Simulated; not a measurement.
# A-type hexagonal La2O3

All values below come from r²SCAN (plane waves, PAW).

Settings: plane-wave cutoff 600 eV, 6×6×4 k mesh (along the axes of the cell as run), scalar-relativistic PAW data made under PBE.

Cell (measured lattice):

La₂O₃ is modelled in the trigonal space group P-3m1 (No. 164), Pearson symbol hP5. Conventional cell: a = b = 3.934 Å, c = 6.130 Å, α = β = 90.00°, γ = 120.00°. La on 2d is surrounded by 4 O at 2.365–2.451 Å and 3 O at 2.727 Å. O1 on 1a is coordinated by 6 La at 2.727 Å (octahedral). O2 on 2d is surrounded by 4 La at 2.365–2.451 Å (tetrahedral). (Neighbours: up to the widest gap in distance over summed covalent radii, below 1.35, at either atom; cation-cation and far metal-metal contacts left out.)

* **elastic constant C11**: 213 GPa
* **elastic constant C12**: 127 GPa
* **elastic constant C13**: 85.1 GPa
* **elastic constant C14**: 31.3 GPa (its sign depends on the choice of axes)
* **elastic constant C33**: 134 GPa
* **elastic constant C44**: 63.6 GPa
* **elastic constant C66**: 42.7 GPa
* **Voigt–Reuss–Hill bulk modulus**: 122 GPa
* **Voigt–Reuss–Hill shear modulus (Hill average)**: 42.7 GPa
* **Young modulus**: 115 GPa
* **Poisson ratio**: 0.344

Note: the cell isn't this level's own, but the stress left in it is only about 0.04 GPa, which hardly shifts the stiffness.

Elastic constants are with the ions relaxed.

Spin–orbit coupling is not included.

The computed numbers hold no vibrational or temperature effects.

The program is an electronic-structure code.
